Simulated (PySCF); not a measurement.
PySCF input (HF/def2-TZVPD):

```python
from pyscf import gto, scf, dft

mol = gto.M(
    atom='''
    N    -0.00000000   -0.00000000   -0.56338698
    O     0.00000000    0.00000000    0.49296360
    ''',
    basis='def2-tzvpd',
    charge=1,
    spin=0,
    verbose=4,
)

mf = scf.RHF(mol).density_fit(auxbasis='def2-universal-jkfit')
mf.conv_tol = 1e-9
mf.max_cycle = 100
mf.max_memory = 1500
mf.kernel()
if not mf.converged:
    mf = mf.newton()
    mf.kernel(mf.make_rdm1())
mf.analyze()
```

End of the output:

```
Extra cycle  E= -128.973091172088  delta_E= -1.37e-11  |g|= 4.41e-06  |ddm|= 7.3e-06
converged SCF energy = -128.973091172088
**** SCF Summaries ****
Total Energy =                        -128.973091172087777
Nuclear Repulsion Energy =              28.053114536577436
One-electron Energy =                 -225.264276172708549
Two-electron Energy =                   68.238070464043346
Two-electron Coulomb Energy =           82.618361407671671
DFT Exchange-Correlation Energy =      -14.380290943628324
HOMO-LUMO gap [eV] =                    23.525281421973435
**** MO energy ****
MO #1   energy= -21.2055914005124  occ= 2
MO #2   energy= -16.2325648711211  occ= 2
MO #3   energy= -2.15966583423427  occ= 2
MO #4   energy= -1.34792264404329  occ= 2
MO #5   energy= -1.15424187146809  occ= 2
MO #6   energy= -1.154241871468    occ= 2
MO #7   energy= -1.13983662213296  occ= 2
MO #8   energy= -0.275298468704004 occ= 0
MO #9   energy= -0.275298468703997 occ= 0
MO #10  energy= -0.103892113376    occ= 0
MO #11  energy= -0.0727857368667814 occ= 0
MO #12  energy= -0.0727857368667099 occ= 0
MO #13  energy= -0.0638036656754206 occ= 0
MO #14  energy= 0.0048871953347458 occ= 0
MO #15  energy= 0.112027144535137  occ= 0
MO #16  energy= 0.112027144535196  occ= 0
MO #17  energy= 0.174631952633854  occ= 0
MO #18  energy= 0.174631952633957  occ= 0
MO #19  energy= 0.185218151171073  occ= 0
MO #20  energy= 0.249706557567628  occ= 0
MO #21  energy= 0.264338414769522  occ= 0
MO #22  energy= 0.264338414769616  occ= 0
MO #23  energy= 0.307928997493571  occ= 0
MO #24  energy= 0.321842484219367  occ= 0
MO #25  energy= 0.321842484219462  occ= 0
MO #26  energy= 0.33634524419136   occ= 0
MO #27  energy= 0.336345244191439  occ= 0
MO #28  energy= 0.393220361130389  occ= 0
MO #29  energy= 0.655155039309957  occ= 0
MO #30  energy= 0.688870011988749  occ= 0
MO #31  energy= 0.748555490251663  occ= 0
MO #32  energy= 0.748555490251772  occ= 0
MO #33  energy= 0.990350062291562  occ= 0
MO #34  energy= 1.00118593087762   occ= 0
MO #35  energy= 1.00118593087769   occ= 0
MO #36  energy= 1.20347194535307   occ= 0
MO #37  energy= 1.20347194535308   occ= 0
MO #38  energy= 1.54636666527674   occ= 0
MO #39  energy= 1.63189019412667   occ= 0
MO #40  energy= 1.6318901941267    occ= 0
MO #41  energy= 1.90704867570727   occ= 0
MO #42  energy= 1.90704867570732   occ= 0
MO #43  energy= 2.0373857089592    occ= 0
MO #44  energy= 2.06183765115999   occ= 0
MO #45  energy= 2.06183765116      occ= 0
MO #46  energy= 2.16421360350175   occ= 0
MO #47  energy= 2.36856232291749   occ= 0
MO #48  energy= 2.95993302306207   occ= 0
MO #49  energy= 2.95993302306213   occ= 0
MO #50  energy= 3.21425145561107   occ= 0
MO #51  energy= 3.68952553607044   occ= 0
MO #52  energy= 3.68952553607054   occ= 0
MO #53  energy= 3.75846103994224   occ= 0
MO #54  energy= 3.75846103994226   occ= 0
MO #55  energy= 3.97599282032696   occ= 0
MO #56  energy= 4.18083367861694   occ= 0
MO #57  energy= 4.18083367861696   occ= 0
MO #58  energy= 4.48356435787855   occ= 0
MO #59  energy= 4.4835643578786    occ= 0
MO #60  energy= 4.74364047858102   occ= 0
MO #61  energy= 4.74364047858105   occ= 0
MO #62  energy= 4.76381450769073   occ= 0
MO #63  energy= 5.07827703865367   occ= 0
MO #64  energy= 5.07827703865372   occ= 0
MO #65  energy= 5.48483653645506   occ= 0
MO #66  energy= 5.76138650633381   occ= 0
MO #67  energy= 5.76138650633384   occ= 0
MO #68  energy= 6.37064793401128   occ= 0
MO #69  energy= 6.3706479340113    occ= 0
MO #70  energy= 6.62761296634106   occ= 0
MO #71  energy= 6.62761296634107   occ= 0
MO #72  energy= 7.15424885563192   occ= 0
MO #73  energy= 7.15424885563203   occ= 0
MO #74  energy= 7.25410921426462   occ= 0
MO #75  energy= 7.55316093978288   occ= 0
MO #76  energy= 32.8953105621767   occ= 0
MO #77  energy= 45.2103380361749   occ= 0
 ** Mulliken pop on meta-lowdin orthogonal AOs  **
 ** Mulliken pop  **
pop of  0 N 1s            1.99998
pop of  0 N 2s            1.61310
pop of  0 N 3s            0.01827
pop of  0 N 4s            0.00072
pop of  0 N 5s            0.00072
pop of  0 N 6s            0.00006
pop of  0 N 2px           0.69164
pop of  0 N 2py           0.69164
pop of  0 N 2pz           1.21462
pop of  0 N 3px           0.01079
pop of  0 N 3py           0.01079
pop of  0 N 3pz           0.01458
pop of  0 N 4px           0.00135
pop of  0 N 4py           0.00135
pop of  0 N 4pz           0.00215
pop of  0 N 3dxy          0.00000
pop of  0 N 3dyz          0.00800
pop of  0 N 3dz^2         0.01348
pop of  0 N 3dxz          0.00800
pop of  0 N 3dx2-y2       0.00000
pop of  0 N 4dxy          0.00000
pop of  0 N 4dyz          0.00044
pop of  0 N 4dz^2         0.00037
pop of  0 N 4dxz          0.00044
pop of  0 N 4dx2-y2       0.00000
pop of  0 N 5dxy          0.00000
pop of  0 N 5dyz          0.00134
pop of  0 N 5dz^2         0.00143
pop of  0 N 5dxz          0.00134
pop of  0 N 5dx2-y2       0.00000
pop of  0 N 4f-3          0.00000
pop of  0 N 4f-2          0.00000
pop of  0 N 4f-1          0.00077
pop of  0 N 4f+0          0.00177
pop of  0 N 4f+1          0.00077
pop of  0 N 4f+2          0.00000
pop of  0 N 4f+3          0.00000
pop of  1 O 1s            1.99999
pop of  1 O 2s            1.64363
pop of  1 O 3s            0.01133
pop of  1 O 4s            0.00030
pop of  1 O 5s            0.00071
pop of  1 O 6s            0.00038
pop of  1 O 2px           1.26211
pop of  1 O 2py           1.26211
pop of  1 O 2pz           1.42136
pop of  1 O 3px           0.01244
pop of  1 O 3py           0.01244
pop of  1 O 3pz           0.01483
pop of  1 O 4px           0.00082
pop of  1 O 4py           0.00082
pop of  1 O 4pz           0.00034
pop of  1 O 5px           0.00012
pop of  1 O 5py           0.00012
pop of  1 O 5pz           0.00059
pop of  1 O 3dxy          0.00000
pop of  1 O 3dyz          0.00879
pop of  1 O 3dz^2         0.02117
pop of  1 O 3dxz          0.00879
pop of  1 O 3dx2-y2       0.00000
pop of  1 O 4dxy          0.00000
pop of  1 O 4dyz          0.00000
pop of  1 O 4dz^2         0.00191
pop of  1 O 4dxz          0.00000
pop of  1 O 4dx2-y2       0.00000
pop of  1 O 5dxy          0.00000
pop of  1 O 5dyz          0.00072
pop of  1 O 5dz^2         0.00045
pop of  1 O 5dxz          0.00072
pop of  1 O 5dx2-y2       0.00000
pop of  1 O 4f-3          0.00000
pop of  1 O 4f-2          0.00000
pop of  1 O 4f-1          0.00067
pop of  1 O 4f+0          0.00175
pop of  1 O 4f+1          0.00067
pop of  1 O 4f+2          0.00000
pop of  1 O 4f+3          0.00000
 ** Mulliken atomic charges  **
charge of    0N =      0.69007
charge of    1O =      0.30993

WARN: System has nonzero charge 1; the dipole moment is origin-dependent.
Location of origin: [0. 0. 0.]

Dipole moment(X, Y, Z, Debye): -0.00000,  0.00000, -0.62395
```
